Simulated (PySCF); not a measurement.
## Radiative rates from a computed spectrum

Compound: cyclobutanecarbaldehyde, C₅H₈O.
SMILES with atom numbers: `[O:1]=[CH:2][CH:3]1[CH2:4][CH2:5][CH2:6]1` (hydrogens: H7 on C2; H8 on C3; H9, H10 on C4; H11, H12 on C5; H13, H14 on C6)

Method: PySCF, TDDFT PBE0/def2-SVPD, vertical, gas phase, core orbitals frozen in the response. Isolated species at its GFN2-xTB geometry (one conformer only).

Computed singlets with f of 0.002 or more:

```tsv
state	λ (nm)	f
S3	177.1	0.017
S4	173.6	0.042
S5	170.2	0.027
S6	164.7	0.016
S8	159.0	0.0047
```

Task: Turn these into Einstein A coefficients, radiative lifetimes, transition dipoles and integrated cross-sections.

Result: For one non-degenerate pair of states in vacuum, A = 0.6670 f ν̃² s⁻¹ with ν̃ in cm⁻¹, τ = 1/A, |μ|² = 3f / (2ΔE) in atomic units, and the integrated cross-section is ∫σ dE = 109.76 f Mb·eV.

```json
{"state": "S3", "A (s⁻¹)": "3.5×10⁷", "τ": "29 ns", "|μ| (D)": "0.79", "∫σ dE (Mb·eV)": "1.8"}
{"state": "S4", "A (s⁻¹)": "9.4×10⁷", "τ": "11 ns", "|μ| (D)": "1.25", "∫σ dE (Mb·eV)": "4.6"}
{"state": "S5", "A (s⁻¹)": "6.1×10⁷", "τ": "16 ns", "|μ| (D)": "0.98", "∫σ dE (Mb·eV)": "2.9"}
{"state": "S6", "A (s⁻¹)": "4.0×10⁷", "τ": "25 ns", "|μ| (D)": "0.75", "∫σ dE (Mb·eV)": "1.8"}
{"state": "S8", "A (s⁻¹)": "1.2×10⁷", "τ": "80 ns", "|μ| (D)": "0.40", "∫σ dE (Mb·eV)": "0.52"}
```

These lifetimes count emission to the ground state at the vertical energy alone; relaxation of the geometry and all other decay channels are left out.

Task: Suppose S3 emitted 0.3 eV lower with the same transition dipole. How would A change?

Result: At fixed |μ|, A goes as the cube of the energy: (6.70/7.00)³ = 0.88, which makes τ about 33 ns.

Task: What is the integrated cross-section of all computed states together?

Result: Σf = 0.108 over S1 to S8, so 109.76 × Σf ≈ 11.9 Mb·eV.

Task: Which computed singlets stay under f = 0.002?

Result: S1 (4.27 eV, f 0.0000), S2 (6.99 eV, f 0.0015) and S7 (7.57 eV, f 0.0008).

Timing: the TDDFT PBE0/def2-SVPD run behind this (14 atoms in its input) took 24 s (wall time) on one thread (processor not recorded).
